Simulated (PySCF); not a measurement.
A species of formula C5H11N has this rotational fingerprint, computed with PySCF 2.14.0, PBE0-D3(BJ)/def2-SVP geometry optimisation, gas phase:

```
Rotational constants : A = 6683, B = 3172, C = 2360 MHz
Dipole components    : |μa| = 0.07 D, |μb| = 0.00 D, |μc| = 0.38 D
Inertial defect      : -20.83 u·Å²
κ                    : -0.62
```

Question: Which candidate fits, each taken in the one conformer that was computed?
A. `[CH3:1]/[CH:2]=[CH:3]/[CH2:4][NH:5][CH3:6]` with C2–C3–C4–N5 117°, C3–C4–N5–C6 69°
B. `[CH3:1][N:2]1[CH2:3][CH2:4][CH2:5][CH2:6]1` with C1–N2–C3–C4 -169°, N2–C3–C4–C5 21°, C3–C4–C5–C6 5°, C4–C5–C6–N2 -29° (N-methylpyrrolidine)
C. `[CH3:1][CH2:2][N:3]=[C:4]([CH3:5])[CH3:6]` with C1–C2–N3–C4 180°
D. `[CH3:1][CH2:2]/[C:3]([CH3:4])=[N:5]\[CH3:6]` with C1–C2–C3–C4 -92°
E. 1,2,2-trimethylaziridine, `CN1CC1(C)C`
F. `[NH2:1][CH:2]1[CH2:3][CH2:4][CH2:5][CH2:6]1` with H–N1–C2–C3 63° and 180°, N1–C2–C3–C4 -168°, C2–C3–C4–C5 25°, C3–C4–C5–C6 0°, C4–C5–C6–C2 -25°

Answer: B. It is CN1CCCC1, an asymmetric top. The candidates at the same level (rigid rotor, commonest isotopes):

```
     SMILES  A (MHz)  B (MHz)  C (MHz)  μa (D)  μb (D)  μc (D)  Δ (u·Å²)  point group                        rotor
 CN1CC1(C)C     5080     3063     2621    0.08    1.06    0.61    -71.65           C1               asymmetric top
  C/C=C/CNC     9715     1467     1373    0.82    0.70    0.24    -28.45           C1  near-prolate asymmetric top
   NC1CCCC1     6383     2991     2253    0.30    1.08    0.44    -23.83            –               asymmetric top
CC/C(C)=N\C     3885     3184     1992    1.38    1.04    0.54    -35.11           C1               asymmetric top
  CCN=C(C)C     7208     1983     1618    1.02    1.69    0.00    -12.59           Cs               asymmetric top
   CN1CCCC1     6683     3172     2360    0.07    0.00    0.38    -20.83      near Cs               asymmetric top
```

`NC1CCCC1` has B 6 % too low; `CCN=C(C)C` has B 37 % too low; `CC/C(C)=N\C` has A 42 % too low; `C/C=C/CNC` has B 54 % too low; `CN1CC1(C)C` has A 24 % too low. No structure here is proved a minimum.

Run times: 6 timed runs behind this (PBE0-D3(BJ)/def2-SVP geometry optimisation; inputs of 17 atoms) took 30 to 88 s of wall time each (median 50 s), on one thread of Arm Neoverse V1 (where recorded). Some hosts were shared with other jobs.
